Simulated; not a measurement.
System: PH₂, charge 1, singlet. The singlet is the ground state, as in isoelectronic SiH₂. PH2+ (parent SMILES [PH2], singlet).
B3LYP-D3(BJ)/def2-TZVP minimum from the program:
```xyz
3

P     -0.0049    -0.0032     0.1166
H      0.0381     1.0494    -0.8469
H      0.0361    -1.0020    -0.9025
```
Charge +1, spin multiplicity 1.

Total energies in cc-pV(Q+d)Z, 6 correlated electrons, 5 frozen orbitals. Radicals and triplets start from unrestricted determinants; spin-orbit coupling is neglected. Cores are frozen in correlated methods. No relativity. The restricted determinant of H2P+ (parent SMILES [PH2], singlet) is unstable towards broken spin symmetry. UCCSD(T) starts from the broken-symmetry unrestricted determinant (⟨S²⟩ = 0.43), the other rows from the restricted one.

```json
[
 {"method": "HF", "program": "unnamed code", "energy (Eh)": "-341.54938", "minus CCSDT(Q) (mEh)": "162.87"},
 {"method": "MP2", "program": "unnamed code", "energy (Eh)": "-341.67948", "minus CCSDT(Q) (mEh)": "32.78"},
 {"method": "CCSD", "program": "unnamed code", "energy (Eh)": "-341.70664", "minus CCSDT(Q) (mEh)": "5.61"},
 {"method": "CCSD(T)", "program": "unnamed code", "energy (Eh)": "-341.71130", "minus CCSDT(Q) (mEh)": "0.96"},
 {"method": "UCCSD(T)", "program": "unnamed code", "energy (Eh)": "-341.71091", "minus CCSDT(Q) (mEh)": "1.34"},
 {"method": "CCSDT(Q)", "program": "unnamed code", "energy (Eh)": "-341.71225", "minus CCSDT(Q) (mEh)": "0.00"}
]
```

Rough core times of the program's runs on a shared machine: CCSD(T) under 20 s, UCCSD(T) 50 s, CCSDT(Q) 2 min.
